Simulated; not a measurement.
The O1–H2 bond of OH is stretched (multiplicity 2).


Frozen-core correlation.

Codes used: the program.

FIC-MRCISD+Q on CASSCF(7,5)/cc-pVTZ, total energies (hartree):

```json
[
 {"R (Å)": "0.977", "CASSCF": "-75.439269", "MRCISD": "-75.628624", "weight c² of the reference": "0.95955"},
 {"R (Å)": "1.709", "CASSCF": "-75.336165", "MRCISD": "-75.509350", "weight c² of the reference": "0.96010"},
 {"R (Å)": "3.907", "CASSCF": "-75.305481", "MRCISD": "-75.467556", "weight c² of the reference": "0.96414"}
]
```

Problem. Add the Davidson correction (E_MRCISD − E_CASSCF)(1 − c²)/c² and give the energies above the first point at the three levels.

Solution. 
Corrections (hartree): -0.007981, -0.007198, -0.006028. Above the first point (kcal/mol):
- R = 1.709 Å: CASSCF 64.7, MRCISD 74.8, with the correction 75.3
- R = 3.907 Å: CASSCF 84.0, MRCISD 101.1, with the correction 102.3
